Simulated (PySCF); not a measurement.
One ligand Y is varied and pulled off as a radical: Hf(F)3–Y. All species are isolated molecules in the gas phase. One relaxed conformer stands for each flexible species; it need not be the lowest. Multiplicities are imposed; where one is given, others were not computed. Strings in code marks are SMILES.

Quantity: electronic energy of homolysis of the metal–ligand bond (relaxed doublet parts, no counterpoise, zero-point or spin–orbit term), in kcal/mol. HF references are unrestricted for open shells and restricted for singlets.

Level 1: TPSSh-D3(BJ)/def2-TZVP // PBE-D3(BJ)/def2-SVP (PySCF)
Level 2: B3LYP/6-31G* (LANL2DZ on Hf) // PBE-D3(BJ)/def2-SVP (PySCF)
Level 3: PBE/6-31G* (LANL2DZ on Hf) // PBE-D3(BJ)/def2-SVP (PySCF)
Level 4: HF/6-31G* (LANL2DZ on Hf) // PBE-D3(BJ)/def2-SVP (PySCF)

```
species             level 1  level 2  level 3  level 4
------------------  -------  -------  -------  -------
Cl: [Hf(F)3(Cl)]      121.0    113.0    118.5     86.8
CH3: [Hf(F)3(CH3)]     76.1     78.2     82.4     53.9
NH2: [Hf(F)3(NH2)]    103.6    104.3    108.3     77.7
F: [Hf(F)4]           156.2    158.4    165.0    118.8
OH: [Hf(F)3(OH)]      129.6    129.6    134.0     97.7
```
